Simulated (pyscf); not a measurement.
A first-order saddle from PySCF, ωB97X-D3(BJ)/def2-SVP:

```
C
H 1 1.0943
H 1 1.0943 2 117.82
C 1 1.4053 2 118.90 3 -156.10
H 4 1.0945 1 120.93 2 157.18
H 4 1.0945 5 114.90 1 159.80
H 4 1.7400 5 87.59 6 86.24
Al 7 1.6508 4 83.02 5 122.46
Cl 8 2.1070 7 111.14 4 110.80
Cl 8 2.1070 7 111.12 4 -110.77
```
Charge 0, spin multiplicity 1.

Surface: singlet, charge 0. Lowest wavenumbers (cm⁻¹): 728i, 101, 139, 162, 263.

### Question
Which two sides does it connect, and which bonds change?

### Answer
`[Cl][AlH][Cl]` + `[CH2]=[CH2]` <-> `[CH3][CH2][Al]([Cl])[Cl]`, an addition across a multiple bond or ene-type step read from left to right: Al–H broken and Al–C, C–H formed. At ωB97M-D3(BJ)/def2-TZVP it lies +0.25 eV from the left side and +1.75 eV from the right (each side as separated species at their lowest minima found). On the reactant side the descent ends in a bound adduct, 0.65 eV under the separated species and 0.76 eV under the saddle at ωB97X-D3(BJ)/def2-TZVP. On the product side the descent keeps the saddle's mirror plane and ends with the ethyl group eclipsed about C–C, which is the top of a rotation barrier and no conformer of its own, 0.15 eV over the lowest minimum found and 1.59 eV under the saddle at ωB97X-D3(BJ). At the saddle there is also a short Al–C contact that neither side keeps. At ωB97X-D3(BJ) the barrier from the zero used here is 0.11 eV. This is the saddle that the search found; another between the same sides may lie lower.
